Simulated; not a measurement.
in.yaml

```yaml
crystal:
  periodic: [false, false, false]
  atoms:
    - {symbol: B, position_ang: [0.000000, 0.000000, 1.809825]}
    - {symbol: Be, position_ang: [0.000000, 0.000000, -0.232573]}
    - {symbol: H, position_ang: [0.000000, 0.000000, -1.577252]}
basis:
  gaussian: {orbitals: cc-pVDZ}
correlation: {method: fic_mrcisd_q, electrons: outside_noble_gas, active_space: {window: {electrons: 6, orbitals: 2}}}
scf: {lower_state_search: off}
```

```sh
$ dft run in.yaml --threads 1 --pin off --events-out ev --progress --plain --max-ram 2393MiB
```

Problem. What does the program do with this input?

Solution. Stopped by an error. The input was made wrong on purpose (impossible active window), so the run isn't a sound calculation of what was asked.
```
these checks for a lower state are left out or cut short: stability, starts, cluster_reference, orbital_swaps, neighbouring_geometries, increment
307 factors; integrals over basis functions are off by at most 9.0e-4 eV
mean field evaluation 1: about -1079.9297 eV, gradient 1.0e1 eV
mean field evaluation 2: about -1079.9632 eV, gradient 1.1e1 eV
mean field evaluation 4: about -1080.9604 eV, gradient 9.1e-1 eV
mean field evaluation 8: about -1080.9710 eV, gradient 1.3e-3 eV
mean field -1080.97101612 eV, -39.7249521338 hartree, gradient 5.1e-6 eV, S^2 0.000000; 0 other end points of the search recorded, 0 dependent functions left out
reference -1080.97101612 eV, -39.7249521338 hartree; 5, 5 occupied and 28, 28 virtual orbitals, 307 factors
Error: 6 electrons in 2 orbitals form no window around the highest filled level of the reference
```

Time and hardware: the run behind this (3 atoms in its input) lasted 0.06 s of wall time on one thread of AMD EPYC 9B45. The host was shared with other jobs. The program was a development build.
